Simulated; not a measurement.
# H3MgNO: active-space calculation, by script

Wanted for H3MgNO: an active-space calculation.

Program: an electronic-structure code through its Python package. Level of theory: CASSCF/6-31G*. These are calculated values, not measurements.

### Step 1. Starting point

Bond lengths: N1–Mg2 2.025 Å, Mg2–O3 1.971 Å, N1–H4 1.103 Å, N1–H5 1.079 Å, O3–H6 1.015 Å. Angles: N1–Mg2–O3 179.0°, Mg2–N1–H4 105.9°, Mg2–N1–H5 108.7°, H4–N1–H5 103.9°, Mg2–O3–H6 105.8°.

The script holds or builds the structure itself.

### Step 2. The code

cas_h3mgno.py reads:

```python
'''Active-space calculation on H3MgNO.'''

from dataclasses import dataclass

import dft as az
from ase import Atoms


@dataclass
class RunConfig:
    basis_set: str = '6-31G*'


settings = RunConfig()

atoms = Atoms(['N', 'Mg', 'O', 'H', 'H', 'H'], positions=[
    [-1.1979, 0.0471, -1.1289],
    [0.2965, -0.44, 0.1478],
    [1.7544, -0.9439, 1.3746],
    [-0.7952, 0.8436, -1.7766],
    [-1.9816, 0.5368, -0.5727],
    [1.9659, -0.1077, 1.9095],
])
mol = az.Crystal.molecule_from_ase(atoms)

model = (
    mol.calculation()
    .basis(gaussian=settings.basis_set)
    .correlation(active_electrons=2, active_orbitals=2)
)
for method in [None]:
    summary = (model if method is None else model.correlation(method)).run(threads=1, pin='off').report
    space = summary['configurations']
    state = space['states'][0]
    print(method or 'casscf', f'total {summary["free_energy_ev"] / 27.211386246:.6f} Ha, active-space state {state["energy"]["hartree"]:.6f} Ha, mean field {summary["reference_energy_ev"] / 27.211386246:.6f} Ha')
    print('  determinants', state['n_determinants'], ' natural occupations', [round(n, 3) for n in space['natural_occupations']])
print('effectively unpaired electrons, sum of min(n, 2 - n):', round(sum(min(n, 2 - n) for n in space['natural_occupations']), 3))
```

### Step 3. Launch

Started as:

```console
> python cas_h3mgno.py
```

The log of the run:

```text
casscf total -330.678195 Ha, active-space state -330.678195 Ha, mean field -330.657306 Ha
  determinants 4  natural occupations [1.974, 0.026]
effectively unpaired electrons, sum of min(n, 2 - n): 0.051
```

Run time: 1.5 s. Hardware: 1 thread of Intel Xeon Platinum 8375C at 2.90GHz (Ice Lake), shared host; peak memory 0.17 GiB.

### Step 4. What the engine kept of the run

From the engine's report, whether the script printed it or not:

| item | value |
| --- | --- |
| SCF cycles in all | 12 |
| orbitals | 55 |
| total energy (eV) | -8998.21208 |

### Step 5. What came out

| quantity | value |
| --- | --- |
| total energy | -8998.2121 eV |
| natural occupations | 1.974, 0.026 |

**Reading.** The natural occupations stay near whole numbers, so one determinant describes the state well. These settings explore the input space; basis and method may be short of convergence. The geometry is a force-field or estimated start, not a minimum of this method, and the basis set is short of its limit. The active space starts as a window about the frontier orbitals and is then optimised, not chosen by chemistry.
